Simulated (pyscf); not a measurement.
Elementary routes open to HO–PH–OH (SMILES OPO) + PH₃ (SMILES P) in the gas phase (singlet surface):
A. HO–P(OH)–PH₂ (SMILES OP(O)P) + H₂ (SMILES [H][H]) (H–P, H–P broken; P–P, H–H formed)
B. HO–PH–O–PH₂ (SMILES OPOP) + H₂ (SMILES [H][H]) (H–O, H–P broken; O–P, H–H formed)

Structures and frequencies: ωB97X-D3(BJ)/def2-SVP in PySCF.

Problem. Rank the routes by free-energy barrier at 298 K, lowest first, for ωB97M-D3(BJ)/def2-TZVP energies (ideal gas, 1 atm, RRHO with modes under 100 cm⁻¹ raised to 100, one conformer, R ln 2 for chiral ones without a mode under 150 cm⁻¹).

Solution. A (63.6 kcal/mol), B (74.3 kcal/mol)

Route A is the fastest of these, ahead of the next by 10.7 kcal/mol. The most stable products are those of A (ΔG = +1.1 kcal/mol), so kinetics and thermodynamics agree. At 1200 K A is still the fastest. Only these routes are compared; each barrier is that of the saddle found, and lower ones may exist.
